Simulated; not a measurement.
A nudged elastic band was laid between two geometries of CH$_{6}$Si (8 atoms, charge 0, multiplicity 1).

Computed with RKS PBE0-D4/def2-SVP.

```json
{"movable images": "7", "climbing image": "yes", "spring": "5.0 eV/Å²", "optimiser": "quadratic models (default)", "start path": "through a guess of the saddle point", "force threshold": "0.05 eV/Å", "iteration limit": "60", "end points": "relaxed"}
```

Image 0:

```xyz
8
Properties=species:S:1:pos:R:3
Si 0.381 0.011 0.051
C 0.871 -0.012 1.865
H -0.014 -0.125 2.509
H 1.555 -0.849 2.074
H 1.380 0.923 2.144
H 1.587 0.163 -0.821
H -0.547 1.150 -0.232
H -0.311 -1.260 -0.327
```

Image 8:

```xyz
8
Properties=species:S:1:pos:R:3
Si 0.156 0.010 -0.870
C 1.210 0.016 1.740
H 0.145 -0.178 1.906
H 1.812 -0.800 2.159
H 1.493 0.984 2.172
H 1.486 0.061 0.652
H -0.749 1.058 -0.216
H -0.651 -1.152 -0.281
```

**Question.** What changes between the two ends?

**Answer.** Bonds broken: Si1–C2, Si1–H6. Bonds formed: C2–H6. CH6Si becomes CH4 + H2Si.

**Question.** Give the energies along the band, and the barrier.

**Answer.** The forces met the threshold. The highest image is number 5 of 0 to 8, 296.2 kJ/mol above the first end and 76.7 kJ/mol above the last; the last end lies 219.5 kJ/mol above the first. Neighbouring images differ by up to 1.3 eV, so the band resolves the path poorly. A vibrational analysis at the climbing image gives one clearly imaginary mode, 1228i cm⁻¹: a first-order saddle point. The orbitals stay closed-shell, which can raise the energy where a bond breaks towards radicals; this wasn't checked here.

```
image  path coordinate (Å)  energy (kJ/mol)  Si1–C2 (Å)  Si1–H6 (Å)  C2–H6 (Å)
    0                 0.00              0.0        1.88        1.50       2.79
    1                 0.35              1.9        1.87        1.49       2.71
    2                 0.70             26.8        1.85        1.48       2.44
    3                 1.05            104.0        1.89        1.46       2.11
    4                 1.40            231.2        2.04        1.45       1.80
    5                 1.75            296.2        2.25        1.52       1.51
    6                 2.11            250.8        2.43        1.68       1.22
    7                 2.46            221.5        2.70        1.91       1.13
    8                 2.82            219.5        2.82        2.02       1.12
```

**Question.** What is the geometry of the highest image?

**Answer.** 
```xyz
8
Properties=species:S:1:pos:R:3
Si 0.269 0.013 -0.455
C 0.999 -0.003 1.670
H 0.067 -0.320 2.149
H 1.803 -0.698 1.949
H 1.264 1.022 1.954
H 1.598 -0.038 0.280
H -0.534 1.225 -0.099
H -0.564 -1.202 -0.185
```

The band took 6 iterations and roughly 70 core-seconds.

Run time: 69 s on 1 thread of Arm Neoverse V1, with other jobs on the host, peak memory 0.11 GiB.
